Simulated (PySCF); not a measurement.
# HNO (nitroxyl): CCSDTQ/STO-6G

What is the energy change on altering one bond length of HNO (nitroxyl) at CCSDTQ/STO-6G? 

The results are computed with PySCF 2.14.0.

11 further runs of the same task are left out: 11 set aside as unsound or not needed.

### 1 The molecule

The species is HNO (3 atoms), meant as a singlet with charge 0. SMILES: `N=O`. The coordinates come from a GFN2-xTB relaxation.

Bond lengths: N1–O2 1.201 Å, N1–H3 1.062 Å. Angles: O2–N1–H3 112.4°.

### 2 The energy at CCSDTQ/STO-6G

Input file input.xyz:

```xyz
3
HNO
N     -0.275940     0.297220    -0.114780
O      0.768580     0.418030     0.466150
H     -0.492640    -0.715240    -0.351380
```

Input file run.py:

```python
from pyscf import gto, scf, cc

mol = gto.M(
    atom='input.xyz',
    charge=0,
    verbose=4,
    max_memory=1860,
    basis='sto-6g',
    spin=0,
)

calc0 = scf.RHF(mol)
calc0.conv_tol = 1e-10
calc0.kernel()
if not calc0.converged:
    calc0 = calc0.newton().run(calc0.mo_coeff, calc0.mo_occ)

mycc = cc.CCSDTQ(calc0, frozen=2)
mycc.kernel()
etot = mycc.e_tot
print('Final energy', etot)
```

On the command line:

```console
OMP_NUM_THREADS=1 python run.py
```

The log of the run:

```text
PySCF version 2.14.0

[INPUT] num. atoms = 3
[INPUT] num. electrons = 16
[INPUT] charge = 0
[INPUT] spin (= nelec alpha-beta = 2S) = 0
[INPUT] symmetry False subgroup None
[INPUT] Mole.unit = angstrom
[INPUT] Symbol           X                Y                Z      unit          X                Y                Z       unit  Magmom
[INPUT]  1 N     -0.275940000000   0.297220000000  -0.114780000000 AA   -0.521451026812   0.561664398743  -0.216902764578 Bohr   0.0
[INPUT]  2 O      0.768580000000   0.418030000000   0.466150000000 AA    1.452405704818   0.789962211852   0.880895832966 Bohr   0.0
[INPUT]  3 H     -0.492640000000  -0.715240000000  -0.351380000000 AA   -0.930954678006  -1.351607713334  -0.664011965650 Bohr   0.0

nuclear repulsion = 30.4051266832744
number of shells = 7
number of NR pGTOs = 66
number of NR cGTOs = 11
basis = sto-6g
ecp = {}

[... 37 lines left out ...]
converged SCF energy = -129.295721134749
[... 16 lines left out ...]
WARN: A large `blksize` is being used, which may cause large memory consumption
[... 12 lines left out ...]
Init t2, MP2 energy = -129.416662015506  E_corr(MP2) -0.120940880756
[... 17 lines left out ...]
RCCSDTQ converged
[... 3 lines left out ...]
Final energy -129.4430139447191
```

It took 2.1 s on 1 thread of Arm Neoverse V2, shared host; peak memory 0.1 GiB.

### 3 The distorted shape at the same level

Input file run.py:

```python
from pyscf import gto, scf, cc

system = gto.M(
    atom='N 0.114115 2.119625 0.311095; O 1.158635 2.240435 0.892025; H -0.492640 -0.715240 -0.351380',
    verbose=3,
    max_memory=1860,
    basis='sto-6g',
)

mf = scf.RHF(system)
mf.conv_tol = 1e-10
mf.kernel()
if not mf.converged:
    mf = mf.newton().run(mf.mo_coeff, mf.mo_occ)

mycc = cc.CCSDTQ(mf, frozen=2)
mycc.kernel()
energy = mycc.e_tot
print('Final energy', energy)
```

On the command line:

```console
OMP_NUM_THREADS=1 python run.py
```

The log of the run:

```text
converged SCF energy = -128.990647645892
_make_eris_incore_RCCSDTQ

WARN: A large `blksize` is being used, which may cause large memory consumption
      for storing contraction intermediates. If memory is sufficient, consider using
      `pyscf.cc.rccsdtq_highm.RCCSDTQ` instead.

RCCSDTQ converged
E(RCCSDTQ) = -129.3814063566012   E_corr = -0.3907587107093048
E_corr(same-spin) = -0.0322844251444625
E_corr(oppo-spin) = -0.358474285564842
Final energy -129.38140635660122
```

Wall time 2.4 s (1 thread of Arm Neoverse V2, shared host); peak memory 0.1 GiB.

### 4 What came out

Level: CCSDTQ/STO-6G, 2 core orbitals frozen.

```
                                                         quantity          value
                                        first shape: total energy  -129.44301 Eh
                first shape: dipole moment (Hartree–Fock density)         1.51 D
                 first shape: HOMO energy (Hartree–Fock orbitals)       -9.00 eV
                 first shape: LUMO energy (Hartree–Fock orbitals)        5.98 eV
               first shape: HOMO–LUMO gap (Hartree–Fock orbitals)       14.98 eV
         first shape: correlation energy (2 core orbitals frozen)     -147.3 mEh
                                       first shape: T1 diagnostic          0.010
                                    distorted shape: total energy  -129.38141 Eh
            distorted shape: dipole moment (Hartree–Fock density)         1.22 D
             distorted shape: HOMO energy (Hartree–Fock orbitals)       -4.16 eV
             distorted shape: LUMO energy (Hartree–Fock orbitals)        1.05 eV
           distorted shape: HOMO–LUMO gap (Hartree–Fock orbitals)        5.21 eV
     distorted shape: correlation energy (2 core orbitals frozen)     -390.8 mEh
                                   distorted shape: T1 diagnostic          0.025
energy change with the N1–H3 bond stretched from 1.062 to 2.974 Å       1.676 eV
```

With the N1–H3 bond stretched from 1.062 to 2.974 Å the energy rises by 1.68 eV (39 kcal/mol). The first shape isn't relaxed at this level, so the change isn't measured from a minimum. The minimal basis adds a large error of its own.
